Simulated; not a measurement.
The gradient vanishes at this geometry of C2H3Cl.

```xyz
6

C     -0.7419    -0.0665     0.0095
C      0.5613     0.1996     0.0230
Cl     1.7875    -0.9947    -0.2563
H     -1.1292    -1.0670    -0.1808
H     -1.4538     0.7385     0.1944
H      0.9761     1.1900     0.2104
```
Charge 0, spin multiplicity 1.

Problem. A frequency calculation with PBE-D3(BJ)/def2-TZVP, restricted follows. What does it show?

Solution. Minimum. Vibrational wavenumbers (cm⁻¹): 388, 619, 703, 873, 939, 1008, 1259, 1358, 1614, 3089, 3130, 3183. The finite-difference Hessian keeps the D3 coordination weights fixed.
